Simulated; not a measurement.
Two structures of C2H2ClF3, singlet, reached by relaxing down either side of one saddle point (PBE0-D4/def2-TZVP). Energies are electronic, without zero-point energy. Basis: def2-TZVPP and def2-QZVPP; cores frozen in the correlated methods. Extrapolation: Hartree–Fock as exp(−7.88 √X), correlation as X^−2.97. First:

| atom | x (Å) | y (Å) | z (Å) |
| --- | --- | --- | --- |
| F1 | -1.5665 | -0.3947 | -0.6180 |
| C2 | -0.4029 | -0.5856 | 0.0113 |
| Cl3 | 0.4831 | -1.8723 | -0.8102 |
| F4 | -0.6772 | -0.9727 | 1.2670 |
| C5 | 0.3911 | 0.7046 | 0.0825 |
| F6 | 0.6945 | 1.1469 | -1.1697 |
| H7 | 1.3087 | 0.5260 | 0.6464 |
| H8 | -0.2307 | 1.4478 | 0.5907 |

Second:

| atom | x (Å) | y (Å) | z (Å) |
| --- | --- | --- | --- |
| F1 | -2.2582 | 1.0221 | -0.1488 |
| C2 | 0.3862 | -0.8454 | 0.1305 |
| Cl3 | 0.3663 | -1.8786 | -1.2083 |
| F4 | -0.0632 | -1.3813 | 1.2517 |
| C5 | 0.8225 | 0.4104 | 0.1228 |
| F6 | 1.3013 | 0.9682 | -0.9800 |
| H7 | 0.8441 | 1.0285 | 1.0114 |
| H8 | -1.3989 | 0.6762 | -0.1791 |

(1) Which bonds change from the first to the second?

(2) Give the saddle point's structure and its height above each. (An estimate is asked for; the value comes from the calculation.)

No T1 diagnostic of these runs exceeds 0.018.

Results:

(1) C₂H₂ClF₃ (FCC(F)(F)Cl) → C₂HClF₂ (FC=C(F)Cl) + HF; bonds formed: F1–H8; bonds broken: F1–C2, C5–H8.

(2) The calculation gives: 78.20 kcal/mol above the first and 53.17 kcal/mol above the second (CCSD(T) at an estimated basis limit (MP2 extrapolated from triple and quadruple zeta, plus CCSD(T) − MP2 in triple zeta)).
```
8
angstrom
F -1.7814 0.1575 -0.1927
C 0.0027 -0.6848 0.0904
Cl 0.1035 -1.7212 -1.2197
F -0.3084 -1.2264 1.2197
C 0.5258 0.6360 0.0921
F 1.2591 0.9822 -0.9912
H 0.9532 0.9671 1.0357
H -0.7544 0.8896 -0.0343
```

For scale, one of the runs: CCSD(T)/def2-TZVPP, 225 basis functions, launched by `dft run in.yaml --threads 4 --pin off --events-out ev --progress --plain --max-ram 9574MiB`. Hardware: 4 CPU threads of a Oxide Virtual Turin-like, shared host. Wall time 2.6 min; peak host memory 4.1 GiB.
